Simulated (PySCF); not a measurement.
# The electron affinity along the halogens

All values are computed (PySCF 2.14, energy differences of UHF-based or UKS calculations, no spin-orbit coupling). Values in eV. The last column holds reference values (measured affinities from photodetachment; the arrow runs from anion to atom). Unmarked ones compare directly (S terms, centres of terms, or small fine structure); those marked * lie between the lowest fine-structure levels and include a spin-orbit shift.

```tsv
element	configurations	MP2 (valence)	SCS-MP2 (valence)	CCSD (valence)	CCSD(T) (valence)	PBE0	r2SCAN	reference
F (aug-cc-pVTZ, non-relativistic)	[Ne] → [He] 2s2 2p5	3.640	3.455	3.152	3.312	3.243	3.312	3.401
Cl (aug-cc-pV(T+d)Z, non-relativistic)	[Ar] → [Ne] 3s2 3p5	3.634	3.535	3.412	3.504	3.572	3.613	3.613 *
Br (aug-cc-pVTZ-PP with ECP10MDF, ECP)	[Kr] → [Ar] 3d10 4s2 4p5	3.403	3.322	3.255	3.334	3.395	3.456	3.364 *
I (aug-cc-pVTZ-PP with ECP28MDF, ECP)	[Xe] → [Kr] 4d10 5s2 5p5	3.196	3.129	3.084	3.152	3.235	3.257	3.059 *
At (aug-cc-pVTZ-PP with ECP60MDF, ECP)	[Rn] → [Xe] 4f14 5d10 6s2 6p5	2.974	2.917	2.893	2.961	3.050	3.053	2.416 *
```

The highest occupied level of the anion is positive for F⁻ at r2SCAN; Cl⁻ at r2SCAN, so there the basis helps to hold the electron.

"Valence" correlates the outer s and p shells and, in groups 3 to 12 and the f block, the outer d or f shell, open or full, or the next shell where the ion has no valence electron left; the wider scheme adds the next inner shell.
